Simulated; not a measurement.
The input, for the program:

```yaml
crystal:
  periodic: [false, false, false]
  atoms:
    - {symbol: S, position_ang: [0.000000, -0.071838, -0.017570]}
    - {symbol: H, position_ang: [0.000000, 0.857313, -0.984772]}
    - {symbol: H, position_ang: [0.000000, 1.428022, 1.543726]}
basis:
  gaussian: {orbitals: "6-31++G**", point_charges: [{charge: -0.50, position_ang: [2.768, -0.371, 0.858]}]}
hamiltonian: {xc: pbe0}
correlation: {active_space: {window: {electrons: 2, orbitals: 2}}}
```

```sh
$ dft run in.yaml --threads 1 --pin off --events-out ev --progress --plain --max-ram 2393MiB
```

Q: One thing in this input was set wrong on purpose, beside settings that are merely unusual. What is the gravest fault, and what does the program do?

A: Active space on a functional. How the run ends: refused.
```
Error: invalid value for `correlation.active_space`: it starts from restricted Hartree–Fock orbitals; set hamiltonian.xc: hf without magnetization.spin_polarized
```

Cost: the run behind this (3 atoms in its input) lasted 0.03 s of wall time on one thread of Arm Neoverse V2. The host was shared, and the program was a development build.
